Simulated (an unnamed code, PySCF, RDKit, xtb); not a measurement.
# Which structure has the formula HSOF?

Only the formula HSOF is given. Aim: find the structure of lowest free energy at 298.15 K, then its properties.

The funnel: GFN2-xTB relaxations, single points with a density functional, relaxations at PBE0-D3(BJ)/def2-SVP, harmonic vibrations, and a last energy at a higher level. All values are calculated.

4 further runs of the same task are left out: 4 set aside as unsound or not needed.

### Step 1. Possible bonding patterns

A program enumerates the bonding patterns with one Lewis structure each (two rings at most, one unusual centre or charged pair), with their diastereomers. O–O, O–halogen and N–halogen bonds and N–N–N chains are not drawn. That gives 2 candidates.

| label | SMILES | spin |
| --- | --- | --- |
| c538 | OSF | singlet |
| c801 | O=[SH]F | singlet |

Candidates are built by distance geometry, with a force field where one applies, in up to four conformers (letters a to d). 16 starts with atoms placed at random are added, to find patterns that the rules miss.

### Step 2. Cheap relaxation of all starts

All 18 starts are relaxed the same way. One of them, c997 (atoms placed at random), in full:

start.xyz

```xyz
4
c997
F     -1.067280    -0.671860     0.083720
O      0.695920     0.559690    -1.108760
S      0.187740     0.542110     0.667930
H      1.319920     0.386570    -0.042830
```

On the command line:

```console
$ xtb start.xyz --gfn 2 --opt
```

The log of the run, shortened:

```text
* xtb version 6.7.1
[...]
          :  # basis functions                  19          :
[...]
          :  # electrons                        20          :
[...]
          :  Hamiltonian                  GFN2-xTB          :
[...]
          :  net charge                          0          :
          :  unpaired electrons                  0          :
[...]
   *** convergence criteria satisfied after 11 iterations ***
[...]
   *** GEOMETRY OPTIMIZATION CONVERGED AFTER 12 ITERATIONS ***
[...]
   *** convergence criteria satisfied after 3 iterations ***
[...]
         ::                     SUMMARY                     ::
         :::::::::::::::::::::::::::::::::::::::::::::::::::::
         :: total energy             -12.530719383146 Eh    ::
         :: gradient norm              0.000289313963 Eh/a0 ::
         :: HOMO-LUMO gap              2.972057527807 eV    ::
         ::.................................................::
         :: SCC energy               -12.553651878729 Eh    ::
         :: -> isotropic ES            0.028356284191 Eh    ::
         :: -> anisotropic ES         -0.000951691185 Eh    ::
         :: -> anisotropic XC          0.002929970921 Eh    ::
         :: -> dispersion             -0.001238027086 Eh    ::
         :: repulsion energy           0.022932495583 Eh    ::
         :: add. restraining           0.000000000000 Eh    ::
         :: total charge              -0.000000000000 e     ::
         :::::::::::::::::::::::::::::::::::::::::::::::::::::
[...]
        10        2.0000           -0.3702515             -10.0751 (HOMO)
        11                         -0.2610304              -7.1030 (LUMO)
[...]
     #   Z          covCN         q      C6AA      α(0)
     1   9 F        0.786    -0.245    11.706     4.041
     2   8 O        1.662    -0.373    20.337     6.088
     3  16 S        1.652     0.296   129.472    19.156
     4   1 H        0.813     0.322     0.658     1.273
[...]
     #   Z sym  total        # sym  WBO       # sym  WBO       # sym  WBO
 ---------------------------------------------------------------------------
     1   9 F    1.125 --     3 S    1.068
     2   8 O    2.199 --     3 S    1.264     4 H    0.879
     3  16 S    2.349 --     2 O    1.264     1 F    1.068
     4   1 H    0.896 --     2 O    0.879
 ---------------------------------------------------------------------------
[...]
molecular dipole:
                 x           y           z       tot (Debye)
 q only:        0.760       0.338       0.385
   full:        0.954       0.159       0.228       2.526
molecular quadrupole (traceless):
[...]
          | TOTAL ENERGY              -12.530719383146 Eh   |
          | GRADIENT NORM               0.000289313963 Eh/α |
          | HOMO-LUMO GAP               2.972057527807 eV   |
           -------------------------------------------------
[...]
```

### Step 3. What the search left

18 of the 18 relaxations converged; 11 ended on a minimum already found. 7 distinct structures remain:

| label | start | SMILES after | spin | energy (kcal/mol) | note |
| --- | --- | --- | --- | --- | --- |
| c737 | random and drawn | O=[SH]F | singlet | 0.0 |  |
| c997 | random and drawn | OSF | singlet | 4.9 |  |
| c949 | random | F.O=S | singlet | 41.3 | fell apart |
| c564 | random | F.O=S | singlet | 41.3 | fell apart |
| c603 | random | F.O=S | singlet | 47.5 | fell apart |
| c295 | random | [F].[O][SH] ‡ | singlet | 57.6 | fell apart |
| c706 | random | [O][F][SH] ‡ | singlet | 143.6 |  |

‡ marks the bonded skeleton alone, with all bonds drawn single: no Lewis structure was assigned that passes a check against the bond lengths.

### Step 4. Single points on the low minima

A choice of the minima (the low ones first, few conformers of a pattern, up to a cap) and the lowest that fell apart get a single point at r2SCAN-D4/def2-SVP on the tight-binding geometry, and one at HF/STO-3G for comparison. The lowest singlets are also tried as triplets at the same geometry (label ending in t). The first, c737:

input.yaml

```yaml
crystal:
  periodic: [false, false, false]
  atoms:
    - {symbol: F, position_ang: [0.904334, 1.314862, 0.088393]}
    - {symbol: O, position_ang: [-0.145545, -0.955477, 0.375494]}
    - {symbol: S, position_ang: [-0.454489, 0.430092, 0.534970]}
    - {symbol: H, position_ang: [-1.056080, 0.801384, -0.736628]}
basis:
  gaussian: {orbitals: def2-SVP}
hamiltonian: {xc: {name: r2SCAN}, dispersion: d4}
scf: {lower_state_search: off}
```

On the command line:

```console
$ dft run input.yaml --threads 1 --pin off --max-ram 2610MiB --events-out events.jsonl --progress --plain --runs-dir runs
```

The log of the run, shortened:

```text
Warning: RAYON_NUM_THREADS=1 ignored (pool sized by the plan → 1); use --threads N
Functional definition: r2SCAN
  name "r2SCAN"
[...]
554 factors; their error is unknown
[...]
mean field -15603.41514293 eV, -573.4149301282 hartree, gradient 4.2e-6 eV, S^2 0.000000; 0 other end points of the search recorded, 0 dependent functions left out
reference -15603.41514724 eV, -573.4149302864 hartree; 17, 17 occupied and 34, 34 virtual orbitals, 554 factors
Total energy: -15603.42626687 eV, -573.4153389253 hartree
Checks for a lower state left out: stability, starts, cluster_reference, orbital_swaps, neighbouring_geometries, increment
```

Wall time 2 s (1 thread of Intel Xeon at 2.50GHz (Skylake/Cascade Lake), shared host).

Relative energies in kcal/mol, each column from its lowest structure that stays in one piece:

| label | SMILES | spin | GFN2-xTB | HF/STO-3G | r2SCAN-D4/def2-SVP |
| --- | --- | --- | --- | --- | --- |
| c997 | OSF | singlet | 4.9 | 0.0 | 0.0 |
| c737 | O=[SH]F | singlet | 0.0 | 105.3 | 9.2 |
| c949 | F.O=S | singlet | 41.3 | 59.5 | 35.6 |
| c997t | OSF | triplet | – | – | 69.7 |
| c737t | O=[SH]F | triplet | – | – | 102.2 |
| c706 | [O][F][SH] ‡ | singlet | 143.6 | 91.5 | 138.4 |
| c706t | [O][F][SH] ‡ | triplet | – | – | 156.2 |

‡ marks the bonded skeleton alone, with all bonds drawn single: no Lewis structure was assigned that passes a check against the bond lengths.

### Step 5. Third filter: density-functional geometries

3 candidates are relaxed at PBE0-D3(BJ)/def2-SVP (chosen among the lowest in one piece, with other spins of them); 1 did not finish. The first, c997:

calc.py

```python
# OSF
from pyscf import gto, dft
from pyscf.geomopt.geometric_solver import kernel as optimise

mol = gto.M(
    atom='F -1.057176 -0.745174 0.207880; O 0.817921 0.703563 -0.667496; S -0.244494 0.665595 0.546851; H 1.620048 0.192526 -0.487174',
    max_memory=1860,
    spin=0,
    charge=0,
    basis='def2-svp',
    verbose=3,
)

ks = dft.RKS(mol, xc='pbe0')
ks = ks.density_fit(auxbasis='def2-universal-jkfit')
ks.disp = 'd3bj'
ks.conv_tol = 1e-10
ks.max_cycle = 100
ks.grids.level = 4
converged, mol_eq = optimise(ks, maxsteps=100, convergence_set='GAU_TIGHT')
print('converged:', converged)
print(mol_eq.tostring())

ks.reset(mol_eq)
mol = mol_eq
ks.kernel()
if not ks.converged:
    ks = ks.newton().run(ks.mo_coeff, ks.mo_occ)
e_final = ks.e_tot
print(f'total energy: {e_final:.8f} hartree')
```

On the command line:

```console
$ OMP_NUM_THREADS=1 python calc.py
```

The log of the run:

```text
#|     Arguments passed to driver run_optimizer():      |#
convergence_set           GAU_TIGHT
maxiter                   100
----------------------------------------------------------
Custom engine selected.
Bonds will be generated from interatomic distances less than 1.20 times sum of covalent radii
12 internal coordinates being used (instead of 12 Cartesians)
Internal coordinate system (atoms numbered from 1):
Distance 1-3
Distance 2-3
Distance 2-4
Angle 3-2-4
Angle 1-3-2
Dihedral 4-2-3-1
Translation-X 1-4
Translation-Y 1-4
Translation-Z 1-4
Rotation-A 1-4
Rotation-B 1-4
Rotation-C 1-4
> ===== Optimization Info: ====
> Job type: Energy minimization
> Maximum number of optimization cycles: 100
> Initial / maximum trust radius (Angstrom): 0.100 / 0.300
> Convergence Criteria:
> Will converge when all 5 criteria are reached:
>  |Delta-E| < 1.00e-06
>  RMS-Grad  < 1.00e-05
>  Max-Grad  < 1.50e-05
>  RMS-Disp  < 4.00e-05
>  Max-Disp  < 6.00e-05
> === End Optimization Info ===

Geometry optimization cycle 1
Cartesian coordinates (Angstrom)
 Atom        New coordinates             dX        dY        dZ
   F  -1.057176  -0.745174   0.207880    0.000000  0.000000 -0.000000
   O   0.817921   0.703563  -0.667496    0.000000  0.000000  0.000000
   S  -0.244494   0.665595   0.546851    0.000000  0.000000 -0.000000
   H   1.620048   0.192526  -0.487174    0.000000  0.000000  0.000000

WARN: Mole.unit (angstrom) is changed to Bohr

converged SCF energy = -573.224776622086
--------------- DFRKS_Scanner gradients ---------------
         x                y                z
0 F    -0.0058180793    -0.0113661287    -0.0038130218
1 O    -0.0021459416    -0.0054914718     0.0092931097
2 S     0.0069152520     0.0146132722    -0.0003465101
3 H     0.0010491160     0.0022579231    -0.0050939661
----------------------------------------------
cycle 1: E = -573.224776622  dE = -573.225  norm(grad) = 0.024338
Step    0 : Gradient = 1.217e-02/1.617e-02 (rms/max) Energy = -573.2247766221
Hessian Eigenvalues: 2.30000e-02 5.00000e-02 5.00000e-02 ... 4.07367e-01 4.86137e-01 5.37814e-01

Geometry optimization cycle 2
Cartesian coordinates (Angstrom)
 Atom        New coordinates             dX        dY        dZ
   F  -1.046883  -0.740354   0.209151    0.010293  0.004820  0.001271
   O   0.820504   0.720373  -0.682820    0.002583  0.016810 -0.015324
   S  -0.235867   0.652687   0.541192    0.008627 -0.012908 -0.005659
   H   1.598530   0.183229  -0.469138   -0.021518 -0.009297  0.018036
converged SCF energy = -573.22547036126
--------------- DFRKS_Scanner gradients ---------------
         x                y                z
0 F    -0.0024322261    -0.0042009850    -0.0007897797
1 O    -0.0033975039     0.0001374274     0.0041921091
2 S     0.0057988730     0.0043119062    -0.0032839609
3 H     0.0000314012    -0.0002288661    -0.0000851035
----------------------------------------------
cycle 2: E = -573.225470361  dE = -0.000693739  norm(grad) = 0.0107883
Step    1 : Displace = 2.122e-02/2.974e-02 (rms/max) Trust = 1.000e-01 (=) Grad = 5.394e-03/7.937e-03 (rms/max) E (change) = -573.2254703613 (-6.937e-04) Quality = 1.174
Hessian Eigenvalues: 2.32954e-02 4.99916e-02 5.00000e-02 ... 3.24850e-01 4.98334e-01 5.39381e-01

Geometry optimization cycle 3
Cartesian coordinates (Angstrom)
 Atom        New coordinates             dX        dY        dZ
   F  -1.047735  -0.735692   0.208607   -0.000853  0.004662 -0.000544
   O   0.820452   0.717196  -0.688638   -0.000052 -0.003176 -0.005817
   S  -0.237706   0.645941   0.543386   -0.001838 -0.006746  0.002194
   H   1.601244   0.187439  -0.466842    0.002714  0.004210  0.002296
converged SCF energy = -573.225564955449
--------------- DFRKS_Scanner gradients ---------------
         x                y                z
0 F    -0.0002138925    -0.0001324665     0.0000762132
1 O    -0.0011183442     0.0002609129     0.0007887433
2 S     0.0011789830     0.0000248163    -0.0011040389
3 H     0.0001520198    -0.0001348648     0.0002721932
----------------------------------------------
cycle 3: E = -573.225564955  dE = -9.45942e-05  norm(grad) = 0.00217598
Step    2 : Displace = 6.094e-03/7.062e-03 (rms/max) Trust = 1.414e-01 (+) Grad = 1.088e-03/1.615e-03 (rms/max) E (change) = -573.2255649554 (-9.459e-05) Quality = 1.116
Hessian Eigenvalues: 2.40901e-02 4.99285e-02 5.00000e-02 ... 2.86097e-01 4.69341e-01 5.38657e-01

Geometry optimization cycle 4
Cartesian coordinates (Angstrom)
 Atom        New coordinates             dX        dY        dZ
   F  -1.045499  -0.736241   0.207200    0.002236 -0.000548 -0.001407
   O   0.821378   0.717977  -0.688207    0.000926  0.000781  0.000431
   S  -0.240035   0.646604   0.543644   -0.002330  0.000663  0.000258
   H   1.600470   0.185631  -0.467780   -0.000774 -0.001808 -0.000938
converged SCF energy = -573.22556865231
--------------- DFRKS_Scanner gradients ---------------
         x                y                z
0 F     0.0001217078     0.0001721952     0.0000849107
1 O    -0.0000817520     0.0000280765     0.0001711180
2 S    -0.0000285360    -0.0001457224    -0.0001876805
3 H    -0.0000147982    -0.0000383575    -0.0000340914
----------------------------------------------
cycle 4: E = -573.225568652  dE = -3.69686e-06  norm(grad) = 0.000385425
Step    3 : Displace = 2.104e-03/2.483e-03 (rms/max) Trust = 2.000e-01 (+) Grad = 1.927e-04/2.393e-04 (rms/max) E (change) = -573.2255686523 (-3.697e-06) Quality = 0.943
Hessian Eigenvalues: 2.73462e-02 4.88676e-02 5.00000e-02 ... 3.04874e-01 4.10024e-01 5.38511e-01

Geometry optimization cycle 5
Cartesian coordinates (Angstrom)
 Atom        New coordinates             dX        dY        dZ
   F  -1.046323  -0.736541   0.206315   -0.000824 -0.000301 -0.000885
   O   0.821350   0.717309  -0.688838   -0.000028 -0.000668 -0.000631
   S  -0.239907   0.645849   0.543496    0.000129 -0.000756 -0.000148
   H   1.601335   0.186632  -0.467629    0.000866  0.001001  0.000151
converged SCF energy = -573.225568854974
--------------- DFRKS_Scanner gradients ---------------
         x                y                z
0 F     0.0000240696     0.0000588780     0.0000320348
1 O    -0.0000003953    -0.0000293066     0.0000150772
2 S    -0.0000328813    -0.0000300924     0.0000023212
3 H     0.0000056103     0.0000165330    -0.0000151117
----------------------------------------------
cycle 5: E = -573.225568855  dE = -2.02664e-07  norm(grad) = 9.31872e-05
Step    4 : Displace = 9.112e-04/1.193e-03 (rms/max) Trust = 2.828e-01 (+) Grad = 4.659e-05/7.122e-05 (rms/max) E (change) = -573.2255688550 (-2.027e-07) Quality = 0.783
Hessian Eigenvalues: 2.91514e-02 4.61900e-02 5.00000e-02 ... 2.92628e-01 3.98823e-01 5.38422e-01

Geometry optimization cycle 6
Cartesian coordinates (Angstrom)
 Atom        New coordinates             dX        dY        dZ
   F  -1.046204  -0.737129   0.205140    0.000119 -0.000587 -0.001174
   O   0.821550   0.717419  -0.689050    0.000200  0.000110 -0.000212
   S  -0.240100   0.645437   0.542984   -0.000193 -0.000412 -0.000512
   H   1.601404   0.186645  -0.467601    0.000068  0.000013  0.000027
converged SCF energy = -573.225568856801
--------------- DFRKS_Scanner gradients ---------------
         x                y                z
0 F    -0.0000112073    -0.0000046332     0.0000176494
1 O     0.0000162044    -0.0000138876    -0.0000245974
2 S    -0.0000069684     0.0000252514     0.0000406885
3 H    -0.0000022169     0.0000087599     0.0000007921
----------------------------------------------
cycle 6: E = -573.225568857  dE = -1.8274e-09  norm(grad) = 6.27939e-05
Step    5 : Displace = 1.061e-04/1.411e-04 (rms/max) Trust = 3.000e-01 (+) Grad = 3.140e-05/4.839e-05 (rms/max) E (change) = -573.2255688568 (-1.827e-09) Quality = 0.033
Poor-quality step dominated by net translation/rotation detected; will project out net forces and torques past this point.
Hessian Eigenvalues: 6.62026e-03 3.35653e-02 5.00000e-02 ... 3.23330e-01 5.37106e-01 5.62037e-01

Geometry optimization cycle 7
Cartesian coordinates (Angstrom)
 Atom        New coordinates             dX        dY        dZ
   F  -1.046116  -0.737390   0.204573    0.000088 -0.000261 -0.000567
   O   0.821638   0.717480  -0.689118    0.000088  0.000060 -0.000068
   S  -0.240200   0.645233   0.542710   -0.000099 -0.000204 -0.000274
   H   1.601433   0.186638  -0.467600    0.000029 -0.000006  0.000002
converged SCF energy = -573.225568855352
--------------- DFRKS_Scanner gradients ---------------
         x                y                z
0 F    -0.0000145625    -0.0000118814     0.0000177885
1 O     0.0000037332    -0.0000042248    -0.0000203083
2 S     0.0000086969     0.0000293303     0.0000298169
3 H    -0.0000023359     0.0000020152     0.0000073252
----------------------------------------------
cycle 7: E = -573.225568855  dE = 1.44871e-09  norm(grad) = 5.47905e-05
Step    6 : Displace = 5.321e-05/7.855e-05 (rms/max) Trust = 5.304e-05 (-) Grad = 2.290e-05/3.331e-05 (rms/max) E (change) = -573.2255688554 (+1.449e-09) Quality = -0.036
Hessian Eigenvalues: 2.99075e-02 4.50083e-02 5.00000e-02 ... 2.71214e-01 4.42750e-01 5.40684e-01

Geometry optimization cycle 8
Cartesian coordinates (Angstrom)
 Atom        New coordinates             dX        dY        dZ
   F  -1.046091  -0.737413   0.204517    0.000025 -0.000023 -0.000056
   O   0.821655   0.717517  -0.689057    0.000017  0.000037  0.000061
   S  -0.240246   0.645219   0.542667   -0.000047 -0.000013 -0.000043
   H   1.601433   0.186655  -0.467524    0.000000  0.000016  0.000076
converged SCF energy = -573.225568857723
--------------- DFRKS_Scanner gradients ---------------
         x                y                z
0 F    -0.0000074555     0.0000014565     0.0000236050
1 O    -0.0000096143    -0.0000001554    -0.0000037587
2 S     0.0000148098     0.0000142765     0.0000068554
3 H    -0.0000022489    -0.0000003786     0.0000079280
----------------------------------------------
cycle 8: E = -573.225568858  dE = -2.37037e-09  norm(grad) = 3.54921e-05
Step    7 : Displace = 2.634e-05/3.003e-05 (rms/max) Trust = 2.652e-05 (-) Grad = 8.551e-06/1.294e-05 (rms/max) E (change) = -573.2255688577 (-2.370e-09) Quality = 0.759
Hessian Eigenvalues: 2.99075e-02 4.50083e-02 5.00000e-02 ... 2.71214e-01 4.42750e-01 5.40684e-01
Converged! =D

converged: True
F          -1.04609138       -0.73741313        0.20451711
O           0.82165520        0.71751706       -0.68905658
S          -0.24024640        0.64521910        0.54266679
H           1.60143330        0.18665465       -0.46752393
converged SCF energy = -573.225568857742
total energy: -573.22556886 hartree
```

Energy change by step (eV): 0.0000, -0.0189, -0.0215, -0.0216, -0.0216, -0.0216, -0.0216, -0.0216.

After the run. Bond lengths: F1–S3 1.636 Å, O2–S3 1.628 Å, O2–H4 0.969 Å. Angles: F1–S3–O2 101.7°, S3–O2–H4 109.1°.

### Step 6. After refinement

| label | spin | r2SCAN-D4/def2-SVP (kcal/mol) | PBE0-D3(BJ)/def2-SVP, relaxed (kcal/mol) |
| --- | --- | --- | --- |
| c997 | singlet | 0.0 | 0.0 |
| c737 | singlet | 9.2 | 10.3 |

c997: Bond lengths: F1–S3 1.636 Å, O2–S3 1.628 Å, O2–H4 0.969 Å. Angles: F1–S3–O2 101.7°, S3–O2–H4 109.1°.

c737: Bond lengths: F1–S3 1.645 Å, O2–S3 1.464 Å, S3–H4 1.396 Å. Angles: F1–S3–O2 109.7°, F1–S3–H4 89.3°, O2–S3–H4 106.0°.

### Step 7. Are they minima? Harmonic frequencies

The lowest few in one piece go on as finalists. Harmonic vibrations at PBE0-D3(BJ)/def2-SVP test each finalist and give the zero-point energy and the thermal terms. The first, c997:

input.yaml

```yaml
crystal:
  periodic: [false, false, false]
  atoms:
    - {symbol: F, position_ang: [-1.046091, -0.737413, 0.204517]}
    - {symbol: O, position_ang: [0.821655, 0.717517, -0.689057]}
    - {symbol: S, position_ang: [-0.240246, 0.645219, 0.542667]}
    - {symbol: H, position_ang: [1.601433, 0.186655, -0.467524]}
basis:
  gaussian: {orbitals: def2-SVP}
hamiltonian: {xc: {name: PBE0}, dispersion: d3bj}
scf: {lower_state_search: "off"}
phonons: {}
```

On the command line:

```console
$ dft run input.yaml --threads 1 --pin off --max-ram 2610MiB --events-out events.jsonl --progress --plain --runs-dir runs
```

The log of the run, shortened:

```text
Warning: RAYON_NUM_THREADS=1 ignored (pool sized by the plan → 1); use --threads N
Functional definition: PBE0
  name "PBE0"
[...]
511 factors; integrals over basis functions are off by at most 2.7e-4 eV
[...]
mean field -15598.22493455 eV, -573.2241934880 hartree, gradient 6.8e-6 eV, S^2 0.000000; 0 other end points of the search recorded, 0 dependent functions left out
[...]
reference -15598.22494540 eV, -573.2241938869 hartree; 17, 17 occupied and 34, 34 virtual orbitals, 511 factors
[...]
511 factors; integrals over basis functions are off by at most 2.7e-4 eV
mean field -15598.22490564 eV, -573.2241924257 hartree, gradient 1.5e-6 eV, S^2 0.000000; 0 other end points of the search recorded, 0 dependent functions left out
[...]
reference -15598.22491650 eV, -573.2241928246 hartree; 17, 17 occupied and 34, 34 virtual orbitals, 511 factors
[...]
511 factors; integrals over basis functions are off by at most 2.7e-4 eV
[...]
511 factors; integrals over basis functions are off by at most 2.7e-4 eV
[...]
mean field -15598.22491613 eV, -573.2241928111 hartree, gradient 1.1e-6 eV, S^2 0.000000; 0 other end points of the search recorded, 0 dependent functions left out
[...]
reference -15598.22492698 eV, -573.2241932101 hartree; 17, 17 occupied and 34, 34 virtual orbitals, 511 factors
Total energy: -15598.26253321 eV, -573.2255752132 hartree
Atom 0 at    -1.046091    -0.737413     0.204517 Å, force     0.000316     0.000450     0.000146 eV/Å
Atom 1 at     0.821655     0.717517    -0.689057 Å, force    -0.000454    -0.000090     0.000921 eV/Å
Atom 2 at    -0.240246     0.645219     0.542667 Å, force    -0.000200    -0.000270    -0.000661 eV/Å
Atom 3 at     1.601433     0.186655    -0.467524 Å, force     0.000338    -0.000091    -0.000406 eV/Å
Dipole moment:     0.408598     0.034847     0.158088 e Å
Vibrations: 343.21 572.50 805.54 875.03 1188.93 3793.07 cm⁻¹, zero-point energy 0.469794 eV
Checks for a lower state left out: stability, starts, cluster_reference, orbital_swaps, neighbouring_geometries, increment
```

Run time: 34 s. Hardware: 1 thread of Intel Xeon at 2.50GHz (Skylake/Cascade Lake), shared host.

(Continued in part 2 of 2.)
